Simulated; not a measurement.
Input file:

```yaml
crystal:
  periodic: [false, false, false]
  atoms:
    - {symbol: C, position_ang: [0.000000, -0.241268, 1.479631]}
    - {symbol: Na, position_ang: [0.000000, 0.091046, -0.856021]}
    - {symbol: H, position_ang: [0.000000, 0.798340, 1.893291]}
basis:
  gaussian: {orbitals: cc-pVDZ}
correlation: {active_space: {window: {electrons: 4, orbitals: 3}, states: [{multiplicity: 1, weights: [1, 1, 1, 1]}], root: 2}}
scf: {lower_state_search: full}
output: {forces: true}
```

```sh
$ dft run in.yaml --threads 1 --pin off --events-out ev --progress --plain --max-ram 2393MiB
```

The program prints:

```
678 factors; integrals over basis functions are off by at most 1.4e-7 eV
mean field evaluation 1: about -5444.7700 eV, gradient 1.3e1 eV
mean field evaluation 2: about -5444.7810 eV, gradient 1.3e1 eV
mean field evaluation 4: about -5445.3825 eV, gradient 1.1e0 eV
mean field evaluation 8: about -5445.3923 eV, gradient 1.4e-3 eV
mean field evaluation 16: about -5444.5171 eV, gradient 1.7e-5 eV
mean field evaluation 32: about -5445.3004 eV, gradient 1.6e0 eV
mean field -5445.39231218 eV, -200.1144764533 hartree, gradient 6.5e-6 eV, S^2 0.000000; 6 other end points of the search recorded, 0 dependent functions left out
reference -5445.39231218 eV, -200.1144764533 hartree; 9, 9 occupied and 28, 28 virtual orbitals, 678 factors
state -5445.70732276 eV, -200.1260528785 hartree
state -5445.49699869 eV, -200.1183236114 hartree
state -5444.35555438 eV, -200.0763763066 hartree
state -5441.82926241 eV, -199.9835367893 hartree
the calculation of the forces begins
Total energy: -5444.35555438 eV, -200.0763763066 hartree
Atom 0 at     0.000000    -0.241268     1.479631 Å, force     0.000000     0.782715    -1.000378 eV/Å
Atom 1 at     0.000000     0.091046    -0.856021 Å, force    -0.000000    -0.338011     0.614288 eV/Å
Atom 2 at     0.000000     0.798340     1.893291 Å, force    -0.000000    -0.444705     0.386090 eV/Å
Dipole moment:    -0.000000     0.476739    -1.600231 e Å
```

Forces (eV/Å):
```
C    0.000  0.783 -1.000
Na   0.000 -0.338  0.614
H    0.000 -0.445  0.386
```

Ran on 1 thread of Arm Neoverse N1, shared host: 1.7 s wall, 0.14 GiB peak host memory.
